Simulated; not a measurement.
The input, for the program:

```yaml
crystal:
  periodic: [false, false, false]
  atoms:
    - {symbol: Hf, position_ang: [0.000000, 0.000000, 0.000000]}
    - {symbol: Si, position_ang: [0.000000, 0.000000, 2.310058]}
basis:
  gaussian: {orbitals: def2-TZVPP}
magnetization: {spin_polarized: true, initial_magnetization: 0}
hamiltonian: {xc: {name: r2SCAN}}
output: {forces: true}
```

```sh
$ dft run in.yaml --threads 1 --pin off --events-out ev --progress --plain --max-ram 2393MiB
```

Output:

```
646 factors; their error is unknown
mean field evaluation 1: about -9169.3614 eV, gradient 3.5e1 eV
mean field evaluation 2: about -9049.6267 eV, gradient 1.0e2 eV
mean field evaluation 4: about -9170.1630 eV, gradient 3.4e1 eV
mean field evaluation 8: about -9178.7862 eV, gradient 3.2e-1 eV
mean field evaluation 16: about -9178.7650 eV, gradient 3.5e-4 eV
mean field evaluation 32: about -9178.9158 eV, gradient 1.2e0 eV
mean field evaluation 64: about -9158.8471 eV, gradient 4.9e1 eV
mean field evaluation 96: about -9178.7779 eV, gradient 7.3e-1 eV
mean field evaluation 128: about -9178.7735 eV, gradient 2.8e-2 eV
mean field evaluation 160: about -9178.7725 eV, gradient 4.5e-2 eV
mean field evaluation 192: about -9176.9501 eV, gradient 1.1e1 eV
mean field evaluation 224: about -9178.4930 eV, gradient 2.1e0 eV
mean field evaluation 256: about -9178.7737 eV, gradient 7.0e-2 eV
mean field evaluation 288: about -9178.8061 eV, gradient 5.2e-1 eV
mean field evaluation 320: about -9178.4525 eV, gradient 5.2e0 eV
mean field evaluation 352: about -9178.9178 eV, gradient 7.1e-1 eV
mean field -9178.93323331 eV, -337.3195746197 hartree, gradient 2.1e-6 eV, S^2 0.931097; 27 other end points of the search recorded, 0 dependent functions left out
the calculation of the forces begins
reference -9178.93324950 eV, -337.3195752148 hartree; 13, 13 occupied and 85, 85 virtual orbitals, 646 factors
Total energy: -9178.93324950 eV, -337.3195752148 hartree
Atom 0 at     0.000000     0.000000     0.000000 Å, force    -0.000000    -0.000000    -1.025367 eV/Å
Atom 1 at     0.000000     0.000000     2.310058 Å, force     0.000000     0.000000     1.025367 eV/Å
Dipole moment:    -0.000000     0.000000    -0.678707 e Å
```

Forces (eV/Å):
```
Hf   0.000  0.000 -1.025
Si   0.000  0.000  1.025
```

Ran on 1 thread of Arm Neoverse V1, shared host: 3.1 min wall, 0.27 GiB peak host memory.
